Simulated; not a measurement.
Program: an electronic-structure code.

input.yaml

```yaml
crystal:
  periodic: [false, false, false]
  atoms:
    - { symbol: Al, position_ang: [0.174462, -0.01644, 0.161685] }
    - { symbol: H, position_ang: [0.262491, -0.521183, 1.638756] }
    - { symbol: F, position_ang: [1.542658, 0.543549, -0.584298] }
    - { symbol: "N", position_ang: [-1.316166, -0.004609, -0.767723] }
    - { symbol: H, position_ang: [-2.207456, -0.317442, -0.433833] }
    - { symbol: H, position_ang: [-1.398988, 0.316126, -1.713689] }
magnetization:
  spin_polarized: true
  initial_magnetization: 1
basis:
  gaussian: { orbitals: def2-SVP }
hamiltonian:
  xc: hf
neb:
  order_check: false
  images: 7
  f_tol: 0.05
  max_iterations: 3
  final_atoms:
    - { symbol: Al, position_ang: [-1.29638519, -0.60136784, 0.90714275] }
    - { symbol: H, position_ang: [2.00582933, 0.17473892, 0.73905813] }
    - { symbol: F, position_ang: [1.40716573, 0.2841824, 0.07155367] }
    - { symbol: "N", position_ang: [-1.61993176, -0.06908436, -0.77318739] }
    - { symbol: H, position_ang: [-2.50875881, -0.09399561, -1.24167569] }
    - { symbol: H, position_ang: [-0.9309183, 0.3055275, -1.40199348] }
  initial_path:
    images:
      - { positions_ang: [[0.174462, -0.01644, 0.161685], [0.262491, -0.521183, 1.638756], [1.542658, 0.543549, -0.584298], [-1.316166, -0.004609, -0.767723], [-2.207456, -0.317442, -0.433833], [-1.398988, 0.316126, -1.713689]] }
      - { positions_ang: [[0.13074103, -0.01159661, 0.12144232], [0.4726191, -0.37139351, 1.5715225], [1.62116935, 0.39406953, -0.35151784], [-1.40254732, -0.00521076, -0.81621921], [-2.24784356, -0.43249865, -0.5228932], [-1.5171376, 0.426631, -1.70143657]] }
      - { positions_ang: [[0.08702006, -0.00675321, 0.08119964], [0.6827472, -0.22160402, 1.50428899], [1.6996807, 0.24459006, -0.11873768], [-1.48892863, -0.00581251, -0.86471542], [-2.28823113, -0.5475553, -0.61195339], [-1.6352872, 0.53713599, -1.68918414]] }
      - { positions_ang: [[0.04329909, -0.00190982, 0.04095696], [0.8928753, -0.07181453, 1.43705549], [1.77819205, 0.09511058, 0.11404248], [-1.57530995, -0.00641427, -0.91321162], [-2.32861869, -0.66261195, -0.70101359], [-1.7534368, 0.64764099, -1.67693171]] }
      - { positions_ang: [[-0.00042188, 0.00293358, 0.00071427], [1.1030034, 0.07797496, 1.36982199], [1.8567034, -0.05436889, 0.34682263], [-1.66169127, -0.00701603, -0.96170783], [-2.36900625, -0.77766861, -0.79007379], [-1.8715864, 0.75814598, -1.66467928]] }
      - { positions_ang: [[-0.3244127, -0.14814178, 0.22732139], [1.32870988, 0.10216595, 1.21213103], [1.74431898, 0.03026893, 0.27800539], [-1.65125139, -0.02253311, -0.91457772], [-2.40394439, -0.60675036, -0.90297426], [-1.63641938, 0.64499136, -1.59900783]] }
      - { positions_ang: [[-0.64840353, -0.29921713, 0.45392851], [1.55441636, 0.12635694, 1.05444006], [1.63193456, 0.11490675, 0.20918815], [-1.64081151, -0.03805019, -0.86744761], [-2.43888253, -0.43583211, -1.01587474], [-1.40125235, 0.53183674, -1.53333638]] }
      - { positions_ang: [[-0.97239436, -0.45029249, 0.68053563], [1.78012284, 0.15054793, 0.8967491], [1.51955015, 0.19954458, 0.14037091], [-1.63037163, -0.05356728, -0.8203175], [-2.47382067, -0.26491386, -1.12877522], [-1.16608532, 0.41868212, -1.46766493]] }
      - { positions_ang: [[-1.29638519, -0.60136784, 0.90714275], [2.00582933, 0.17473892, 0.73905813], [1.40716573, 0.2841824, 0.07155367], [-1.61993176, -0.06908436, -0.77318739], [-2.50875881, -0.09399561, -1.24167569], [-0.9309183, 0.3055275, -1.40199348]] }
```

Run as:

```bash
$ dft run input.yaml --threads 1 --pin off --max-ram 2048MiB --backend cpu --events-out ev --progress --plain --runs-dir out
```

Problem. Does this input run?

Solution. The program refused the input.

```
Error: a molecule whose nuclei and cores have a total charge of 32 cannot have a net charge of 0 together with 1 unpaired electrons
```

Run time: the run behind this (6 atoms in its input) lasted 0.03 s of wall time on one thread of AMD EPYC 9R45 (Zen 5). The host was shared with other jobs. The program was a development build.
